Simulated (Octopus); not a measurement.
# r2SCAN (scalar, in the pseudopotentials, sg15 potentials, pseudopotentials sg15, grid spacing 0.17 angstrom) run of H2S (hydrogen sulfide), part 2 of 2

Octopus 16.4. The steps go on from the part before.

### 3 The distorted shape, same level

File geometry.xyz:

```xyz
3

S      0.604377    -0.236955     0.308913
H      0.206777     1.041345     0.227413
H     -0.811155    -0.804390    -0.536325
```

The run is started by

```bash
$ OMP_NUM_THREADS=1 octopus > gs.log
```

The program printed:

```text
Version                : 16.4
************************** Calculation Mode **************************
Input: [CalculationMode = gs]
Input: [SpinComponents = unpolarized]
******************************* Space ********************************
Octopus will run in 3 dimension(s).
Octopus will treat the system as periodic in 0 dimension(s).
Input: [AllElectronType = no]
Input: [PseudopotentialSet = sg15]
Reading Coordinates from geometry.xyz
****************************** Species *******************************
  Species 'S'
    type             : pseudopotential
    file format      : UPF2
    valence charge   : 6.0
    atomic number    :  16
    form on file     : kleinman-bylander
    lmax             : 1
    llocal           : -1
    projectors per l : 2
    total projectors : 4
    application form : kleinman-bylander
    orbitals         :  0
    bound orbitals   :  0
  Species 'H'
    type             : pseudopotential
    file format      : UPF2
    valence charge   : 1.0
    atomic number    :   1
    form on file     : kleinman-bylander
    lmax             : 0
    llocal           : -1
    projectors per l : 2
    total projectors : 2
    application form : kleinman-bylander
    orbitals         :  0
    bound orbitals   :  0
***************************** Symmetries *****************************
Symmetry elements : (sigma)
Symmetry group    : Cs
Input: [CurvMethod = curv_affine]
Input: [DerivativesStencil = stencil_star]
Input: [SmearingFunction = semiconducting]
Input: [SymmetrizeDensity = no]
******************************* States *******************************
Total electronic charge  =        8.000
Number of states         =        4
States block-size        =        4
************************** Parallelization ***************************
Info: Octopus will run in *serial*
******************************** Grid ********************************
Simulation Box:
  Type = minimum
  Radius  [A] =   5.000
Main mesh:
  Spacing [A] = ( 0.170, 0.170, 0.170)    volume/point [A^3] =      0.00491
  # inner mesh =     151018
  # total mesh =     203560
  Grid Cutoff [eV] =  1301.142306    Grid Cutoff [Ry] =    95.632204
Input: [StatesPack = yes]
** Warning:
**   The XCFunctional that you selected does not match the one used
**   to generate the pseudopotentials.
** Warning:
**   MGGA energy functionals is under development.
**   It might not work or produce wrong results.
Input: [StatesOrthogonalization = cholesky_serial]
**************************** Theory Level ****************************
Input: [TheoryLevel = generalized_kohn_sham]
Exchange-correlation:
  Exchange
    Re-regularized SCAN exchange by Furness et al (MGGA)
  Correlation
    Re-regularized SCAN correlation by Furness et al (MGGA)
****************************** Hartree *******************************
Input: [DressedOrbitals = no]
The chosen Poisson solver is 'interpolating scaling functions'
Input: [FilterPotentials = filter_none]
Info: Pseudopotential for S
  Radii for localized parts:
    local part     =  1.2 A
    non-local part =  1.1 A
    orbitals       =  0.0 A
Info: Pseudopotential for H
  Radii for localized parts:
    local part     =  1.0 A
    non-local part =  0.6 A
    orbitals       =  0.0 A
Input: [RelativisticCorrection = non_relativistic]
Input: [DFTULevel = dft_u_none]
Input: [MagneticConstrain = 0]
****************** Approximate memory requirements *******************
Mesh
  global  :       1.6 MiB
  local   :       6.2 MiB
  total   :       7.8 MiB
States
  real    :       6.2 MiB (par_kpoints + par_states + par_domains)
  complex :      12.4 MiB (par_kpoints + par_states + par_domains)
Info: Generating external potential
      done.
Input: [InteractionTiming = timing_exact]
Info: Octopus initialization completed.
Info: Starting calculation mode.
Info: Allocating ground state wave-functions
      Block       1 contains       4 states:       1 -       4
Info: Ground-state allocation done.
Info: Could not find 'restart/gs' directory for restart.
Info: No restart information will be read.
** Warning:
**   Unable to read wavefunctions.
**   Starting from scratch!
**************************** Eigensolver *****************************
Input: [Eigensolver = cg]
Input: [Preconditioner = pre_filter]
Input: [PreconditionerFilterFactor = 0.5000]
Input: [SubspaceDiagonalization = standard]
Input: [MixField = potential] (what to mix during SCF cycles)
Input: [MixingScheme = broyden]
Info: Mixing uses    4 steps and restarts after   20 steps.
Input: [LCAOStart = lcao_states]
Input: [LCAOScaleFactor = 1.000]
Input: [LCAOMaximumOrbitalRadius = 10.58 A]
** Warning:
**   The are no atomic orbitals available, cannot do LCAO.
Info: Unnormalized total charge =      7.985598
Info: Renormalized total charge =      8.000000
Info: Setting up Hamiltonian.
Orthogonalizing wavefunctions.
Info: Ground-state restart information will be written to 'restart/gs'.
Info: SCF using real wavefunctions.
Info: Starting SCF iteration.
*********************** SCF CYCLE ITER #    1 ************************
 etot  =  4.66275946E+02 abs_ev   =  6.64E+03 rel_ev   =  1.36E+01
 ediff =        1.71E+01 abs_dens =  1.40E+01 rel_dens =  1.74E+00
Converged eigenvectors: 0
#  State  Eigenvalue [eV]  Occupation    Error
      1        6.641002    2.000000   ( 2.2E+00)
      2       75.665034    2.000000   ( 3.9E+00)
      3       79.501357    2.000000   ( 4.2E+00)
      4       81.812274    2.000000   ( 4.2E+00)
                                                                     ^
*********************** SCF CYCLE ITER #    2 ************************
 etot  = -3.32289134E+02 abs_ev   =  6.68E+02 rel_ev   =  3.70E+00
 ediff =        2.93E+01 abs_dens =  1.34E+01 rel_dens =  1.67E+00
Converged eigenvectors: 0
#  State  Eigenvalue [eV]  Occupation    Error
      1      -37.303798    2.000000   ( 2.5E-01)
      2      -25.025536    2.000000   ( 7.0E-01)
      3      -18.061541    2.000000   ( 8.2E-01)
      4       -9.780703    2.000000   ( 9.0E-01)
                                                                     ^
[eigenvalue tables of the cycles between left out]
*********************** SCF CYCLE ITER #    3 ************************
 etot  = -3.80226059E+02 abs_ev   =  1.26E+01 rel_ev   =  6.51E-02
 ediff =        1.76E+00 abs_dens =  3.69E+00 rel_dens =  4.61E-01
*********************** SCF CYCLE ITER #    4 ************************
 etot  = -3.51216504E+02 abs_ev   =  4.27E+01 rel_ev   =  2.84E-01
 ediff =        1.07E+00 abs_dens =  1.07E+00 rel_dens =  1.34E-01
*********************** SCF CYCLE ITER #    5 ************************
 etot  = -2.98506837E+02 abs_ev   =  7.06E+01 rel_ev   =  8.87E-01
 ediff =        1.94E+00 abs_dens =  1.83E+00 rel_dens =  2.29E-01
*********************** SCF CYCLE ITER #    6 ************************
 etot  = -2.91868430E+02 abs_ev   =  6.31E+00 rel_ev   =  8.61E-02
 ediff =        2.44E-01 abs_dens =  3.62E-01 rel_dens =  4.53E-02
*********************** SCF CYCLE ITER #    7 ************************
 etot  = -2.97446803E+02 abs_ev   =  6.06E+00 rel_ev   =  7.63E-02
 ediff =        2.05E-01 abs_dens =  2.73E-01 rel_dens =  3.41E-02
*********************** SCF CYCLE ITER #    8 ************************
 etot  = -3.08044875E+02 abs_ev   =  1.13E+01 rel_ev   =  1.25E-01
 ediff =        3.89E-01 abs_dens =  5.24E-01 rel_dens =  6.55E-02
*********************** SCF CYCLE ITER #    9 ************************
 etot  = -3.09896851E+02 abs_ev   =  3.49E-02 rel_ev   =  3.85E-04
 ediff =        6.81E-02 abs_dens =  2.58E-01 rel_dens =  3.22E-02
*********************** SCF CYCLE ITER #   10 ************************
 etot  = -3.10431967E+02 abs_ev   =  1.82E-01 rel_ev   =  2.00E-03
 ediff =        1.97E-02 abs_dens =  5.87E-02 rel_dens =  7.34E-03
*********************** SCF CYCLE ITER #   11 ************************
 etot  = -3.10124552E+02 abs_ev   =  1.34E-01 rel_ev   =  1.48E-03
 ediff =        1.13E-02 abs_dens =  3.59E-02 rel_dens =  4.49E-03
*********************** SCF CYCLE ITER #   12 ************************
 etot  = -3.09633346E+02 abs_ev   =  2.86E-01 rel_ev   =  3.16E-03
 ediff =        1.81E-02 abs_dens =  4.94E-02 rel_dens =  6.17E-03
*********************** SCF CYCLE ITER #   13 ************************
 etot  = -3.09483327E+02 abs_ev   =  1.19E-01 rel_ev   =  1.31E-03
 ediff =        5.51E-03 abs_dens =  1.49E-02 rel_dens =  1.86E-03
*********************** SCF CYCLE ITER #   14 ************************
 etot  = -3.09479418E+02 abs_ev   =  7.30E-02 rel_ev   =  8.09E-04
 ediff =        1.44E-04 abs_dens =  7.45E-03 rel_dens =  9.31E-04
*********************** SCF CYCLE ITER #   15 ************************
 etot  = -3.09489798E+02 abs_ev   =  9.94E-02 rel_ev   =  1.10E-03
 ediff =        3.81E-04 abs_dens =  1.30E-02 rel_dens =  1.63E-03
*********************** SCF CYCLE ITER #   16 ************************
 etot  = -3.09464289E+02 abs_ev   =  9.34E-02 rel_ev   =  1.04E-03
 ediff =        9.37E-04 abs_dens =  5.94E-03 rel_dens =  7.43E-04
*********************** SCF CYCLE ITER #   17 ************************
 etot  = -3.09398786E+02 abs_ev   =  6.65E-02 rel_ev   =  7.40E-04
 ediff =        2.41E-03 abs_dens =  3.82E-03 rel_dens =  4.77E-04
*********************** SCF CYCLE ITER #   18 ************************
 etot  = -3.09379110E+02 abs_ev   =  1.21E-02 rel_ev   =  1.34E-04
 ediff =        7.23E-04 abs_dens =  1.78E-03 rel_dens =  2.22E-04
*********************** SCF CYCLE ITER #   19 ************************
 etot  = -3.09382309E+02 abs_ev   =  8.55E-03 rel_ev   =  9.51E-05
 ediff =        1.18E-04 abs_dens =  3.43E-04 rel_dens =  4.29E-05
*********************** SCF CYCLE ITER #   20 ************************
 etot  = -3.09397310E+02 abs_ev   =  2.15E-02 rel_ev   =  2.39E-04
 ediff =        5.51E-04 abs_dens =  4.85E-04 rel_dens =  6.06E-05
*********************** SCF CYCLE ITER #   21 ************************
 etot  = -3.09402050E+02 abs_ev   =  6.33E-03 rel_ev   =  7.03E-05
 ediff =        1.74E-04 abs_dens =  1.83E-04 rel_dens =  2.29E-05
*********************** SCF CYCLE ITER #   22 ************************
 etot  = -3.09400059E+02 abs_ev   =  1.91E-03 rel_ev   =  2.12E-05
 ediff =        7.32E-05 abs_dens =  1.35E-04 rel_dens =  1.69E-05
*********************** SCF CYCLE ITER #   23 ************************
 etot  = -3.09397597E+02 abs_ev   =  2.10E-03 rel_ev   =  2.33E-05
 ediff =        9.05E-05 abs_dens =  1.91E-04 rel_dens =  2.39E-05
*********************** SCF CYCLE ITER #   24 ************************
 etot  = -3.09398091E+02 abs_ev   =  5.16E-04 rel_ev   =  5.74E-06
 ediff =        1.81E-05 abs_dens =  3.17E-05 rel_dens =  3.97E-06
*********************** SCF CYCLE ITER #   25 ************************
 etot  = -3.09398443E+02 abs_ev   =  2.44E-04 rel_ev   =  2.72E-06
 ediff =        1.29E-05 abs_dens =  3.11E-05 rel_dens =  3.89E-06
*********************** SCF CYCLE ITER #   26 ************************
 etot  = -3.09398557E+02 abs_ev   =  6.59E-05 rel_ev   =  7.32E-07
 ediff =        4.20E-06 abs_dens =  1.24E-05 rel_dens =  1.55E-06
*********************** SCF CYCLE ITER #   27 ************************
 etot  = -3.09398730E+02 abs_ev   =  1.16E-04 rel_ev   =  1.29E-06
 ediff =        6.36E-06 abs_dens =  1.55E-05 rel_dens =  1.93E-06
*********************** SCF CYCLE ITER #   28 ************************
 etot  = -3.09398941E+02 abs_ev   =  1.40E-04 rel_ev   =  1.55E-06
 ediff =        7.76E-06 abs_dens =  1.87E-05 rel_dens =  2.34E-06
*********************** SCF CYCLE ITER #   29 ************************
 etot  = -3.09398902E+02 abs_ev   =  4.62E-05 rel_ev   =  5.13E-07
 ediff =        1.44E-06 abs_dens =  3.66E-06 rel_dens =  4.58E-07
Converged eigenvectors: 0
#  State  Eigenvalue [eV]  Occupation    Error
      1      -18.810210    2.000000   ( 5.1E-07)
      2      -10.606022    2.000000   ( 1.6E-07)
      3       -9.097067    2.000000   ( 2.2E-07)
      4       -6.461440    2.000000   ( 1.8E-07)
                                                                     ^
*********************** SCF CYCLE ITER #   30 ************************
 etot  = -3.09398890E+02 abs_ev   =  1.93E-05 rel_ev   =  2.15E-07
 ediff =        4.17E-07 abs_dens =  9.25E-07 rel_dens =  1.16E-07
Converged eigenvectors: 0
#  State  Eigenvalue [eV]  Occupation    Error
      1      -18.810207    2.000000   ( 3.0E-07)
      2      -10.606020    2.000000   ( 8.5E-08)
      3       -9.097065    2.000000   ( 9.7E-08)
      4       -6.461437    2.000000   ( 1.1E-07)
                                                                     ^
Info: SCF converged in   30 iterations
** Warning:
**   Some of the states are not fully converged!
Info: Number of matrix-vector products:       1595
Octopus emitted 4 warnings.
Octopus used 1 experimental feature:
  Since you used one or more experimental features, results are likely
  wrong and should not  be considered as valid scientific data.  Check
  or contact the octopus developers for details.
```

Run time: 34 s. Hardware: 1 thread of Arm Neoverse V2, shared host; peak memory 0.15 GiB.

### 4 Outcome

What follows sums up all 2 parts.

Level: r2SCAN (scalar, in the pseudopotentials, sg15 potentials, pseudopotentials sg15, grid spacing 0.17 angstrom).

| quantity | value |
| --- | --- |
| first shape: total energy | -11.41137 Eh |
| first shape: dipole moment | 1.00 D |
| first shape: HOMO energy | -6.52 eV |
| first shape: largest force on an atom | 0.064 eV/Å |
| distorted shape: total energy | -11.37020 Eh |
| distorted shape: dipole moment | 0.98 D |
| distorted shape: HOMO energy | -6.46 eV |
| distorted shape: largest force on an atom | 4.074 eV/Å |
| energy change with the S1–H3 bond stretched from 1.341 to 1.744 Å | 1.120 eV |

What this shows: With the S1–H3 bond stretched from 1.341 to 1.744 Å the energy rises by 1.12 eV (108 kJ/mol). The first shape isn't relaxed at this level, so the change isn't measured from a minimum.
